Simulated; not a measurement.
Reaction: CH2NO (SMILES N[C]=O, doublet) → CH2NO (SMILES [NH]C=O, doublet)
Each species at its own B3LYP-D3(BJ)/def2-TZVP minimum, one conformer. The [NH]C=O radical is twisted about its C-N bond, with the N-H hydrogen far out of the N-C-O plane; all energies here are for this form, not for the planar π radical, which may lie lower.

Quantity: isomerisation energy (enthalpy at 298 K, B3LYP-D3(BJ) rigid-rotor harmonic-oscillator terms), in kcal/mol. UHF or UKS for unpaired electrons; spin-orbit terms are left out. CBS(X,Y): correlation extrapolated as X^-3, Hartree-Fock from the larger set. A bracket is a step between two methods taken in the basis named. Functionals run without relativity, which enters their misses. Double hybrids freeze cores in their MP2 part. '+ core + X2C': CCSD(T) terms for core correlation (cc-pwCVTZ) and scalar relativity (cc-pVTZ-DK).

CCSD(T)/CBS(cc-pVTZ,cc-pVQZ) + [CCSDT(Q) - CCSD(T)]/cc-pVDZ + core + X2C gives 21.3 kcal/mol.

**Question.** What does PBE/def2-TZVPD give here, and how do the other levels compare?

**Answer.** PBE gives 22.9 kcal/mol, 1.6 kcal/mol above it. Differences of the others: r2SCAN/def2-TZVPD -0.7; B3LYP/def2-TZVPD -0.1; PBE0/def2-TZVPD 0.3; wB97M-V/def2-TZVPD 0.0; B2PLYP/def2-TZVPD 0.5; CCSD(T)/CBS(cc-pVTZ,cc-pVQZ) + core + X2C 0.0 kcal/mol. Nearer than PBE: r2SCAN/def2-TZVPD, B3LYP/def2-TZVPD, PBE0/def2-TZVPD, wB97M-V/def2-TZVPD, B2PLYP/def2-TZVPD, CCSD(T)/CBS(cc-pVTZ,cc-pVQZ) + core + X2C.
